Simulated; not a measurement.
System: hcp Re. Method: HSE06 (PAW).

The geometries are from r²SCAN and weren't relaxed again under HSE06, which leaves forces of up to 0.44 eV/Å on the slab's atoms. The unreconstructed slab of the (0001) face has 6 atoms, two equal faces of 6.594 Å² each and an energy of -65212.3319 eV. A bulk cell of 2 atoms with the same orientation and in-plane k mesh has -21738.2164 eV. Energies are extrapolated to zero smearing.

Settings: plane-wave cutoff 500 eV, 12×12×1 k mesh (along the axes of the cell as run), Fermi–Dirac smearing 0.1 eV, scalar-relativistic PAW data made under PBE.

Worked out: γ = (E_slab − N E_bulk per atom)/2A = [-65212.3319 − 6 × (-21738.2164/2)]/(2 × 6.594) = 0.1757 eV/Å². With 16.022 J/m² per eV/Å² this is 2.82 J/m², or 1.16 eV per surface cell and face.

Note: exact exchange on metals is sensitive to the k mesh and can open a false gap; the run warned that the count of filled bands differs between k points; the run warned that its SCF threshold was loose for the stress; the run warned that its exchange threshold was loose for the stress.
